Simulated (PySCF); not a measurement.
A geometry optimisation on `CCPCC`.

Computed with PBE0-D3(BJ)/def2-TZVP geometry optimisation, gas phase (PySCF 2.14.0). Start geometry: GFN2-xTB. A driver script takes a list of jobs; this job's settings line and coordinates (Å) are shown.

Command:
```bash
OMP_NUM_THREADS=1 python probes_run.py task.json out
```

Input:
```
{"job": {"xc": "PBE0", "basis": "def2-TZVP", "d3": "d3bj", "grid": 2, "shake": 0.01, "kind": "geom"}, "charge": 0, "multiplicity": 1}
C      2.725510     0.208800    -0.397470
C      1.343860    -0.462630    -0.358650
P      0.128570     0.458590     0.726240
C     -1.363940    -0.451930     0.231150
C     -2.652490     0.236320     0.737960
H      3.114120     0.333910     0.598040
H      3.413590    -0.337600    -1.011080
H      2.627470     1.237880    -0.831200
H      0.933410    -0.549160    -1.344690
H      1.457060    -1.466430     0.070890
H     -0.050150     1.526890    -0.146900
H     -1.324130    -1.458280     0.669690
H     -1.461510    -0.542350    -0.863570
H     -2.632530     0.341110     1.838680
H     -2.737850     1.231130     0.324780
H     -3.540040    -0.308640     0.484970
```

Q: Estimate the output.

A: 
```
step   0  E = -500.14358486  max force = 0.030092
step   1  E = -500.14760503  max force = 0.004550
step   2  E = -500.14785295  max force = 0.001284
step   3  E = -500.14790434  max force = 0.000587
step   4  E = -500.14792085  max force = 0.000437
step   5  E = -500.14793541  max force = 0.000537
step   6  E = -500.14794682  max force = 0.000605
step   7  E = -500.14795325  max force = 0.000335
optimisation converged
```

Energies in Eh; «max force» is the largest Cartesian gradient component in Eh/bohr.

Q: Give the first gradient maximum in eV/Å.

A: With 1 Eh/bohr = 51.422 eV/Å, 1.547 eV/Å.

Q: How much energy does the optimisation release, in kJ/mol?

A: E(step 0) − E(last step) = 0.004368 Eh, which is 11.5 kJ/mol.

Summary of the converged run: final energy -500.14795 Eh after 7 steps; dipole 1.40 D.

Q: Where do the atoms end?

A: 0.036 Å rms from the input after alignment:
```
atom  x, y, z in Å
C1     2.6589    0.4389   -0.5412
C2     1.3625   -0.3528   -0.4726
P3     0.1525    0.3991    0.7078
C4    -1.3722   -0.5604    0.2873
C5    -2.6158    0.0353    0.9284
H6     3.1132    0.5409    0.4473
H7     3.3850   -0.0492   -1.1959
H8     2.4858    1.4456   -0.9298
H9     0.9143   -0.4525   -1.4657
H10    1.5603   -1.3667   -0.1094
H11   -0.1512    1.5537   -0.0691
H12   -1.2106   -1.5779    0.6578
H13   -1.4902   -0.6325   -0.7979
H14   -2.5106    0.0962    2.0141
H15   -2.8052    1.0463    0.5587
H16   -3.5000   -0.5684    0.7097
```

Q: Estimate the wall time. Hardware: an Arm Neoverse V1 with one thread, no GPU (shared host). And the peak memory of the process?

A: About 2.7 min, with 1.1 GiB resident at the peak, the Python interpreter and its libraries included.
Labels such as C1 count atoms from 1, the log's own numbers from 0.
